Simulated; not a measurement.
C3H6N2O (`CN=C(O)C=N`), relaxed with RKS PBE0-D4/def2-TZVP from a PBE-D4/def2-SVP geometry. The force threshold is 0.005 eV/Å; the program also tests the step.

Total charge 0; spin multiplicity 1.

Start:

```xyz
12

C     0.464   -1.701    0.593
N    -0.497   -0.647    0.840
C    -0.487    0.449    0.178
O    -1.412    1.405    0.451
C     0.444    0.862   -0.917
N     0.408    1.973   -1.554
H     0.265   -2.549    1.279
H     1.515   -1.380    0.769
H     0.410   -2.103   -0.444
H    -1.958    1.026    1.173
H     1.227    0.125   -1.185
H    -0.380    2.541   -1.181
```

| step | energy (eV) | largest force (eV/Å) | largest move (Å) |
| --- | --- | --- | --- |
| 1 | -8228.7063 | 1.176 | 0.000 |
| 2 | -8228.7704 | 0.407 | 0.037 |
| 3 | -8228.7761 | 0.053 | 0.011 |
| 4 | -8228.7763 | 0.033 | 0.009 |
| 5 | -8228.7766 | 0.009 | 0.005 |
| 6 | -8228.7766 | 0.004 | 0.002 |

End:

```xyz
12

C     0.471   -1.683    0.576
N    -0.496   -0.642    0.836
C    -0.489    0.438    0.186
O    -1.406    1.388    0.453
C     0.440    0.839   -0.901
N     0.408    1.934   -1.529
H     0.275   -2.515    1.251
H     1.500   -1.351    0.752
H     0.407   -2.067   -0.448
H    -1.957    1.036    1.165
H     1.206    0.109   -1.160
H    -0.358    2.515   -1.181
```

Run time 24 s (4 threads of an Arm Neoverse V1 on a shared host); peak host memory 0.58 GiB.
